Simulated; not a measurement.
Input:

Input:
```yaml
crystal:
  periodic: [false, false, false]
  atoms:
    - {symbol: O, position_ang: [1.15064415, 0.27323898, 0.38198658]}
    - {symbol: C, position_ang: [0.02389777, 0.31049500, -0.18794480]}
    - {symbol: H, position_ang: [-0.18242979, 1.19605197, -0.85698703]}
    - {symbol: C, position_ang: [-1.03824297, -0.56806862, -0.13806164]}
    - {symbol: H, position_ang: [-0.99655321, -1.47240569, 0.46326975]}
    - {symbol: H, position_ang: [-1.94009899, -0.36411639, -0.70613676]}
basis:
  gaussian:
    orbitals: def2-TZVPD
hamiltonian:
  xc: {name: CAM-B3LYP}
total_charge: -1
output: {forces: true}
```

### Question
Predict the final energy.

### Answer
-153.23035 Eh (CAM-B3LYP/def2-TZVPD). The basis has 141 functions.

It need not be the lowest isomer of its formula. Whether it binds its extra electron was not tested at this geometry.
